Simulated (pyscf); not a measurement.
`[AsH2][InH2]` + `[SiH4]` → `[SiH3][AsH][InH2]` + `[H][H]`, a four-centre exchange (singlet surface; As–H, H–Si broken, As–Si, H–H formed). Single points on ωB97X-D3(BJ)/def2-SVP structures (PySCF, gas phase). Energies in kJ/mol from the separated reactants.

Small-basis levels: PySCF, no dispersion term, spherical d functions. AM1 to PM7: differences of heats of formation from MOPAC, which are fitted to 298 K values and so differ in kind from electronic energies by zero-point and thermal terms. Cost: rough CPU time at the saddle relative to B3LYP/6-31G*+LANL2DZ, from one job on a shared machine.

```
level                       barrier  reaction energy        cost
-----------------------  ----------  ---------------  ----------
MP2/6-31G*+LANL2DZ            346.2             -8.5         0.2
SVWN5/6-31G*+LANL2DZ          200.1            -21.2           1
BP86/6-31G*+LANL2DZ           264.4             -6.5           1
B3LYP/LANL2DZ            (withheld)            +29.0         0.8
M06-2X/6-31G*+LANL2DZ         285.2            -10.8           2
B3LYP/6-311+G**+LANL2DZ       298.5            +17.7           2
PBE/def2-SVP                  228.9             -8.4           4
AM1                           308.9             -7.7           –
PM3                      (withheld)           -146.5           –
ωB97M-D3(BJ)/def2-TZVP   (withheld)            -10.1           –
```

Task: What belongs in the gaps?

Result: 
- B3LYP/LANL2DZ, barrier: 376.4
- PM3, barrier: 139.3
- ωB97M-D3(BJ)/def2-TZVP, barrier: 262.6

Against the last row the barrier runs from -123.2 (PM3) to +113.8 kJ/mol (B3LYP/LANL2DZ). ωB97M-D3(BJ)/def2-TZVP has limits of its own. On the reactant side the descent ends in a complex, 25.1 kJ/mol under the separated species and 263.4 kJ/mol under the saddle at ωB97X-D3(BJ)/def2-TZVP. On the product side the descent ends in an adduct with a In–Si contact (not fully relaxed), 4.6 kJ/mol under the separated species and 282.9 kJ/mol under the saddle at ωB97X-D3(BJ)/def2-TZVP. At the saddle there is also a short H–Si contact that neither side keeps. At ωB97X-D3(BJ)/def2-TZVP the barrier from the zero used here is 238.3 kJ/mol. From the product side, H₃Si–AsH• + InH₂• + H₂ lies, by one bond made or cut, 31.6 kJ/mol under this saddle at ωB97M-D3(BJ)/def2-TZVP. The same reactants have a lower exit, to AsH₂• + InH₂• + SiH₄ (no saddle counted: cutting one bond costs +238.1 kJ/mol at ωB97M-D3(BJ)/def2-TZVP, against +262.6 kJ/mol here). H₃Si–AsH–InH₂ is sharply bent at As, which brings In and Si close together. One saddle was located; it need not be the lowest between these sides. In the def2 sets elements up to Kr have no core potential. In the def2 sets elements past Kr carry core potentials, without spin-orbit coupling.
